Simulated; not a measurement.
Stretching the Al1–Cl2 bond in AlCl (multiplicity 1 held). Energies count from the point at 2.160 Å.


Restricted levels (R-, RO-) in cc, def2 and unpolarised 6-31G sets keep to the state of the molecule at rest. Full CI gives the lowest state of the spin. Left out are points that failed, MP2 points that dive below the minimum, coupled-cluster points behind a jump of the amplitudes or a sharp parting from full CI or MRCI, small-basis points behind a change of solution, and semi-empirical points at long bonds. Curves can end on different states.

Correlated levels freeze the cores.

Run with an electronic-structure code (Gaussian basis) for Hartree–Fock, density functionals and correlated methods.

Energies in kcal/mol.

```csv
R (Å),R-HF/6-31G,R-MP2/6-31G,R-SCS-MP2/6-31G,R-CCSDT(Q)/6-31G,FCI/6-31G
1.728,76.8,78.5,78.8,79.4,79.4
1.944,18.9,19.7,19.8,20.1,20.1
2.160,0.0,0.0,0.0,0.0,0.0
2.376,-1.6,-2.2,-2.3,-2.6,-2.6
2.592,4.3,3.4,3.0,2.5,2.5
2.916,17.9,16.7,16.2,15.2,15.3
3.240,31.9,30.7,30.0,28.8,28.8
3.780,51.8,51.0,50.1,48.4,48.5
4.320,66.9,66.8,65.7,63.8,64.0
4.968,80.4,81.3,80.1,77.6,77.9
5.832,93.0,94.8,93.6,82.0,89.6
6.913,103.0,105.5,104.2,left out,92.4
8.641,112.9,114.1,112.7,left out,92.6
```

Doubts at one or more of the structures used: a restricted determinant that unrestricted orbitals would lower (R-HF/6-31G, R-MP2/6-31G, R-SCS-MP2/6-31G, R-CCSDT(Q)/6-31G); T1 above 0.05 (R-CCSDT(Q)/6-31G); other coupled-cluster roots lie near (R-CCSDT(Q)/6-31G).

The program is a quantum-chemistry and plane-wave code.
